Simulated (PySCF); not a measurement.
## C(OH)₃ → CO(OH) + H₂O

Level: PBE0 in the def2-TZVP basis family, all electrons, no relativity, computed in PySCF with density fitting; open shells unrestricted.

| species | state and structure | ZPE (kJ/mol) | H(298 K) − H(0) (kJ/mol) | S° (J/(mol K)) |
| --- | --- | --- | --- | --- |
| C(OH)₃ | doublet, C3, C–O 1.362 Å (×3), O–H 0.962 Å (×3); C–O–H 107.8° (×3), O–C–O 112.0° (×3) | 128.2 | 15.2 | 283.8 |
| CO(OH) | doublet, Cs, C–O 1.174 Å, C–O 1.330 Å, O–H 0.964 Å; C–O–H 108.6°, O–C–O 127.4° | 55.9 | 10.9 | 251.1 |
| H₂O | singlet, C2v, O–H 0.960 Å (×2); H–O–H 105.1° | 56.5 | 9.9 | 188.7 |

Is the gas-phase reaction uphill or downhill in electronic energy at this level, and by how much?

At PBE0/def2-TZVP, ΔE = 16.7 kJ/mol, uphill. 

Add zero-point, thermal and entropy terms for 298.15 K and 1 bar.

ΔZPE = -15.8 and Δ[H(298) − H(0)] = 5.6 kJ/mol give ΔH° = 6.5 kJ/mol. ΔS° = 156.0 J/(mol K), so ΔG° = 6.5 − 298.15 × (0.1560) = -40 kJ/mol and log₁₀K = 7.0.

Each species is the lowest minimum found with this bonding; other isomers or fragments can lie lower.

Cost: 3 timed runs behind this (inputs of 3 to 7 atoms) needed 2.6 s to 1.7 min of wall time each, on 2 to 4 threads of Arm Neoverse V1 or Arm Neoverse V2. The hosts were shared with other jobs.
